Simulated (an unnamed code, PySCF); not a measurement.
Gas-phase reaction (SMILES): CCOC [methoxyethane] + C (CH4) + O (H2O) -> CC (C2H6) + 2 CO (CH4O); bond separation energy.

Geometries: B3LYP-D3(BJ)/def2-TZVP minima from the unnamed code, one conformer each, not searched for the lowest. Cores are frozen in the correlated levels unless marked. Spin-orbit coupling is left out. No relativistic terms. Basis-set limits of correlation are two-point, X^-3; Hartree-Fock from the larger set. [CCSD(T)-MP2]/basis is that difference in the basis named. Thermal terms are rigid-rotor harmonic-oscillator values from B3LYP-D3(BJ) frequencies (PySCF) at 298.15 K and 1 atm. 1 Eh = 627.5095 kcal/mol.

| species | E, RI-MP2/CBS(cc-pVTZ,cc-pVQZ)+[CCSD(T)-MP2]/cc-pVTZ (unnamed code) (Eh) | E, wB97M-V/def2-TZVPD (unnamed code) (Eh) | H - E (Eh) | G - E (Eh) |
|---|---|---|---|---|
| CCOC | -194.12481 | -194.31670 | 0.11428 | 0.07998 |
| C (CH4) | -40.46125 | -40.49098 | 0.04840 | 0.02728 |
| CC (C2H6) | -79.71807 | -79.79204 | 0.07887 | 0.05302 |
| CO (CH4O) | -115.61425 | -115.71687 | 0.05533 | 0.02827 |
| O (H2O) | -76.37659 | -76.43347 | 0.02495 | 0.00353 |

Q: Work out ΔE and ΔH, ΔG, ΔS and the equilibrium constant at 298.15 K at the first level, then ΔH at the second.

A: 
1. ΔE = [(-79.71807) + 2×(-115.61425)] - [(-194.12481) + (-40.46125) + (-76.37659)] = 0.01608 Eh = 10.1 kcal/mol at RI-MP2/CBS(cc-pVTZ,cc-pVQZ)+[CCSD(T)-MP2]/cc-pVTZ.
2. The terms H - E add up to 0.00190 Eh, so ΔH = (0.01608 + (0.00190))×627.5095 = 11.3 kcal/mol.
3. The terms G - E add up to -0.00123 Eh, so ΔG = 9.3 kcal/mol, and ΔS = (0.00190 - (-0.00123))×627509.5/298.15 = 6.6 cal/(mol K).
4. log10 K = -ΔG/(RT ln 10) = -6.8, with RT ln 10 = 1.3642 kcal/mol.
5. At wB97M-V/def2-TZVPD the same steps give ΔE = 9.6 and ΔH = 10.8 kcal/mol, a shift of -0.5 from the first level.
6. Tabulated enthalpies of formation (CCOC -51.7 kcal/mol, G2/97 table; C (CH4) -17.8 kcal/mol, ATcT 1.112; CC (C2H6) -20.0 kcal/mol, ATcT 1.112; CO (CH4O) -48.0 kcal/mol, ATcT 1.112; O (H2O) -57.8 kcal/mol, ATcT 1.112) give ΔH = 11.3, so the errors are +0.0 and -0.5 kcal/mol; the tables hold anharmonic motion, scalar relativity, and any other conformers, which both levels lack, and core correlation, which the frozen-core level lacks. G2/97 and CRC values are older and not checked against later work.
